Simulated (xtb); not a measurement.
# GFN2-xTB run of AlSiH3S (SMILES [AlH]1[SiH2][S]1)

What is the vertical singlet–triplet gap of AlSiH3S at GFN2-xTB? 

The results are computed with xtb 6.7.1 later snapshot.

9 further runs of the same task are left out: 1 for a known fault of the program, 8 set aside as unsound or not needed.

### 1 The structure to begin with

AlSiH3S: 6 atoms, total charge 0, spin state singlet. SMILES: `[AlH]1[SiH2][S]1`. Geometry: a GFN2-xTB relaxation, a rough one for these elements and not checked as a minimum.

Bond lengths: Al1–Si2 2.402 Å, Al1–S3 2.130 Å, Al1–H4 1.558 Å, Si2–H5 1.477 Å, Si2–H6 1.477 Å. Angles: Si2–Al1–S3 69.0°, Al1–Si2–H5 125.4°, Al1–Si2–H6 125.9°, Si2–Al1–H4 142.4°, S3–Al1–H4 148.6°, H5–Si2–H6 102.6°. A long bond or contact: Si2–S3 2.578 Å.

### 2 Energy and forces at GFN2-xTB

Contents of xtb.inp:

```
$chrg 0
$spin 0
$end
```

Contents of start.xyz:

```xyz
6

Al    -1.170220    -0.581930    -0.600090
Si     0.955260    -0.055570     0.387940
S     -1.040940     1.491530    -0.128510
H     -1.998730    -1.762950    -1.187970
H      2.057950     0.661140    -0.284280
H      1.196670     0.247780     1.812900
```

Launch:

```bash
$ xtb start.xyz --json --grad --input xtb.inp > xtb.out 2> xtb.err
```

The log of the run:

```text
* xtb version 6.7.1
[...]
          :  # basis functions                  33          :
[...]
          :  # electrons                        16          :
[...]
          :  Hamiltonian                  GFN2-xTB          :
[...]
          :  net charge                          0          :
          :  unpaired electrons                  0          :
[...]
   *** convergence criteria satisfied after 16 iterations ***
[...]
         ::                     SUMMARY                     ::
         :::::::::::::::::::::::::::::::::::::::::::::::::::::
         :: total energy              -7.577958715051 Eh    ::
         :: gradient norm              0.000542508195 Eh/a0 ::
         :: HOMO-LUMO gap              2.428748819497 eV    ::
         ::.................................................::
         :: SCC energy                -7.624837951971 Eh    ::
         :: -> isotropic ES            0.045519644008 Eh    ::
         :: -> anisotropic ES         -0.000613219491 Eh    ::
         :: -> anisotropic XC         -0.011043149340 Eh    ::
         :: -> dispersion             -0.003602508728 Eh    ::
         :: repulsion energy           0.046879236920 Eh    ::
         :: add. restraining           0.000000000000 Eh    ::
         :: total charge               0.000000000000 e     ::
         :::::::::::::::::::::::::::::::::::::::::::::::::::::
[...]
         8        2.0000           -0.3547414              -9.6530 (HOMO)
         9                         -0.2654866              -7.2243 (LUMO)
[...]
     #   Z          covCN         q      C6AA      α(0)
     1  13          2.626     0.288    95.803    19.994
     2  14          3.391     0.418   109.969    20.693
     3  16          1.499    -0.499   163.060    21.515
     4   1          0.879    -0.101     5.632     3.715
     5   1          0.914    -0.053     4.180     3.198
     6   1          0.914    -0.053     4.160     3.190
[...]
     #   Z sym  total        # sym  WBO       # sym  WBO       # sym  WBO
 ---------------------------------------------------------------------------
     1  13      3.412 --     3      1.547     4      0.890     2      0.840
     2  14      3.206 --     5      0.880     6      0.880     1      0.840
                             3      0.565
     3  16      2.204 --     1      1.547     2      0.565
     4   1      0.990 --     1      0.890
     5   1      0.997 --     2      0.880
     6   1      0.997 --     2      0.880
 ---------------------------------------------------------------------------
[...]
molecular dipole:
                 x           y           z       tot (Debye)
 q only:        1.156      -1.521       0.177
   full:        0.702      -1.639      -0.036       4.533
molecular quadrupole (traceless):
[...]
          | TOTAL ENERGY               -7.577958715051 Eh   |
          | GRADIENT NORM               0.000542508195 Eh/α |
          | HOMO-LUMO GAP               2.428748819497 eV   |
           -------------------------------------------------
[...]
```

Standard error:

```text
normal termination of xtb
```

It took 0.022 s on 1 thread of Arm Neoverse V1, shared host.

### 3 The triplet

Contents of in.coord:

```
$coord angs
    -1.1702200    -0.5819300    -0.6000900  Al
     0.9552600    -0.0555700     0.3879400  Si
    -1.0409400     1.4915300    -0.1285100  S
    -1.9987300    -1.7629500    -1.1879700  H
     2.0579500     0.6611400    -0.2842800  H
     1.1966700     0.2477800     1.8129000  H
$end
```

Launch:

```bash
$ xtb --gfn 2 -u 2 --grad -P 1 -- in.coord > xtb.out 2> xtb.err
```

The log of the run:

```text
* xtb version 6.7.1
[...]
          :  # basis functions                  33          :
[...]
          :  # electrons                        16          :
[...]
          :  Hamiltonian                  GFN2-xTB          :
[...]
          :  net charge                          0          :
          :  unpaired electrons                  2          :
[...]
   *** convergence criteria satisfied after 19 iterations ***
[...]
         ::                     SUMMARY                     ::
         :::::::::::::::::::::::::::::::::::::::::::::::::::::
         :: total energy              -7.485227843291 Eh    ::
         :: gradient norm              0.045303944797 Eh/a0 ::
         :: HOMO-LUMO gap              0.737907456990 eV    ::
         ::.................................................::
         :: SCC energy                -7.532107080211 Eh    ::
         :: -> isotropic ES            0.033390235626 Eh    ::
         :: -> anisotropic ES          0.000263047459 Eh    ::
         :: -> anisotropic XC         -0.002055117066 Eh    ::
         :: -> dispersion             -0.003700982861 Eh    ::
         :: repulsion energy           0.046879236920 Eh    ::
         :: add. restraining           0.000000000000 Eh    ::
         :: total charge              -0.000000000017 e     ::
         :::::::::::::::::::::::::::::::::::::::::::::::::::::
[...]
         9        1.0000           -0.2673936              -7.2761 (HOMO)
        10        0.0000           -0.2402760              -6.5382 (LUMO)
[...]
     #   Z          covCN         q      C6AA      α(0)
     1  13          2.626     0.288    95.804    19.994
     2  14          3.391     0.380   111.037    20.793
     3  16          1.499    -0.412   158.853    21.236
     4   1          0.879    -0.169     8.752     4.631
     5   1          0.914    -0.044     3.952     3.109
     6   1          0.914    -0.043     3.938     3.104
[...]
     #   Z sym  total        # sym  WBO       # sym  WBO       # sym  WBO
 ---------------------------------------------------------------------------
     1  13      3.234 --     3      1.429     4      0.868     2      0.843
     2  14      3.037 --     6      0.852     5      0.851     1      0.843
                             3      0.441
     3  16      2.028 --     1      1.429     2      0.441
     4   1      0.969 --     1      0.868
     5   1      0.996 --     2      0.851
     6   1      0.996 --     2      0.852
 ---------------------------------------------------------------------------
[...]
molecular dipole:
                 x           y           z       tot (Debye)
 q only:        1.228      -1.032       0.306
   full:        0.541      -0.947       0.037       2.774
molecular quadrupole (traceless):
[...]
          | TOTAL ENERGY               -7.485227843291 Eh   |
          | GRADIENT NORM               0.045303944797 Eh/α |
          | HOMO-LUMO GAP               0.737907456990 eV   |
           -------------------------------------------------
[...]
```

Standard error:

```text
normal termination of xtb
```

It took 0.026 s on 1 thread of Arm Neoverse V1, shared host.

### 4 What came out

Level: GFN2-xTB.

| quantity | value |
| --- | --- |
| singlet: total energy | -7.57796 Eh |
| singlet: dipole moment | 4.53 D |
| singlet: HOMO energy | -9.65 eV |
| singlet: LUMO energy | -7.22 eV |
| singlet: HOMO–LUMO gap | 2.43 eV |
| singlet: dispersion energy | -9.46 kJ/mol |
| singlet: largest force on an atom | 0.016 eV/Å |
| singlet: mean polarisability (D4 model) | 72.3 bohr³ |
| triplet: total energy | -7.48523 Eh |
| triplet: dipole moment | 2.77 D |
| triplet: HOMO energy (partly filled) | -7.28 eV |
| triplet: LUMO energy | -6.54 eV |
| triplet: dispersion energy | -9.72 kJ/mol |
| triplet: largest force on an atom | 1.704 eV/Å |
| triplet: mean polarisability (D4 model) | 72.9 bohr³ |
| vertical energy of the triplet above the singlet | 2.523 eV |

**Reading.** The method runs without spin polarisation, so open shells lack the exchange term that lowers high spin: such gaps come out too high and can have the wrong sign. At this shape the triplet lies 2.52 eV (58 kcal/mol) above the singlet. Mulliken charges (singlet) run from -0.50 on S3 to +0.42 on Si2.
